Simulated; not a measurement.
## One elementary step

Start structure (CH₄OSi, closed shell), relaxed at PBE0-D4/def2-TZVP:

```xyz
7
angstrom
H 0.2537 -0.7070 1.1474
Si 0.4222 -0.8778 -0.6310
C -0.5693 0.7850 -0.4489
H -0.2172 1.6187 -1.1109
O -1.5574 0.9497 0.2238
H -0.0732 -1.4324 0.9457
H 1.7414 -0.3363 -0.1261
```

The step: CH₂OSi ([O][CH][SiH]) + H₂ → CH₄OSi ([OH][CH][SiH2]); bonds formed: H1–O5, Si2–H6; bonds broken: H1–Si2, H1–H6. Computed with an electronic-structure code (basis: def2-TZVPP and def2-QZVPP); correlated methods freeze the cores. Extrapolation: Hartree–Fock as exp(−7.88 √X), correlation as X^−2.97. Energies below are by CCSD(T) at an estimated basis limit (MP2 extrapolated from triple and quadruple zeta, plus CCSD(T) − MP2 in triple zeta).

(1) What are the electronic barrier and the energy of the step, from the start structure to the end structure? (An estimate is asked for; the value comes from the calculation.)

The T1 diagnostic stays at or below 0.021. The restricted Hartree–Fock reference is unstable towards an unrestricted one at one or more of these structures.

## Answers

(1) Computed: Barrier 0.233 eV; step energy -1.220 eV (downhill); reverse barrier, their difference, 1.453 eV. Barrier and step energy count from the start structure, the reverse barrier from the end structure.

The saddle point: One imaginary mode of 672i cm⁻¹.
```csv
pair,start (Å),saddle (Å),end (Å)
H1–O5,2.62,1.43,0.96
Si2–H6,1.74,1.75,1.48
H1–Si2,1.79,2.10,2.87
H1–H6,0.82,0.90,3.00
```

Zero-point energy (harmonic, PBE0-D4): ZPE is 1.112 eV at the start and 1.105 eV at the saddle, so the barrier goes from 0.233 to 0.226 eV.

First-order rate constant out of the start structure at 298 K by transition-state theory, with harmonic vibrational free energies alone and no tunnelling: ΔA‡ = 0.249 eV, so k = (kB T/h) exp(−ΔA‡/kB T) ≈ 10^9 s⁻¹ (an order of magnitude at best: rotation, the number of equivalent paths and anharmonicity are left out).

Labels in which every atom is bracketed show which atoms are joined, not bond orders.

For scale, one of the runs: CCSD(T)/def2-TZVPP, 160 basis functions, launched by `dft run in.yaml --threads 2 --pin off --events-out ev --progress --plain --max-ram 4352MiB`. The run took 20 s on 2 CPU threads (shared host), with 1.2 GiB of host memory at its peak.
